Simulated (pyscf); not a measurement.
HO–CH₂–OH -> H₂C=O + H₂O, an elimination (singlet surface; H–O, C–O broken, H–O formed). Structures and frequencies: ωB97X-D3(BJ)/def2-SVP in PySCF. Correlated levels are frozen-core, on RHF or UHF. ΔMP2 is the change of the MP2 total energy from the triple- to the quadruple-zeta basis. Energies in kcal/mol from the reactant's lowest minimum found.

AM1 to PM7: differences of heats of formation from MOPAC, which are parametrised as enthalpies at 298 K. The CCSD(T) values are electronic energies, without zero-point or thermal terms.

Task: In single points PM7 puts the saddle at 47.5 kcal/mol and the reaction energy at +13.5 kcal/mol. Should these be trusted to within a few kcal/mol? Compare with CCSD(T)/def2-TZVPP + ΔMP2(QZVPP).

Result: CCSD(T)/def2-TZVPP + ΔMP2(QZVPP) gives ΔE‡ = 49.5 kcal/mol and ΔE = +14.0 kcal/mol. PM7 lies 2.0 kcal/mol under it in the barrier and 0.5 kcal/mol under it in the reaction energy. This closeness doesn't show that PM7 can be trusted to a few kcal/mol: the zero-point and thermal terms, which only the PM7 values take in, are themselves a few kcal/mol on this step. CCSD(T)/def2-TZVPP + ΔMP2(QZVPP) has limits of its own. One saddle was located; it need not be the lowest between these sides. The CCSD(T) − MP2 part came from the unnamed code, without density fitting, on the same reference.
